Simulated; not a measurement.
Input:

Input:
```yaml
crystal:
  periodic: [false, false, false]
  atoms:
    - {symbol: C, position_ang: [-0.00558322, 1.06374512, -0.38603103]}
    - {symbol: C, position_ang: [0.00619137, -1.03716485, -0.05773859]}
    - {symbol: C, position_ang: [-1.06341923, 0.06866804, 0.11781767]}
    - {symbol: C, position_ang: [1.06212711, 0.08115274, 0.12147835]}
    - {symbol: H, position_ang: [-0.01226405, 2.06753296, 0.06973792]}
    - {symbol: H, position_ang: [0.01023035, -1.42530440, -1.07919593]}
    - {symbol: H, position_ang: [0.00987292, -1.87345395, 0.65675121]}
    - {symbol: H, position_ang: [-1.32708106, 0.11676990, 1.20906634]}
    - {symbol: H, position_ang: [-2.01630986, -0.04998724, -0.42504701]}
    - {symbol: H, position_ang: [1.32144553, 0.13232640, 1.21362771]}
    - {symbol: H, position_ang: [2.01820998, -0.02628991, -0.41809864]}
basis:
  gaussian:
    orbitals: aug-cc-pVDZ
total_charge: -1
magnetization: {spin_polarized: false}
correlation: {method: ccsd_t, electrons: outside_noble_gas}
output: {forces: true}
```

### Question
Predict the final energy.

### Answer
-156.10393 Eh (CCSD(T)/aug-cc-pVDZ). The basis has 155 functions. The run takes around 9 core-minutes (rough).
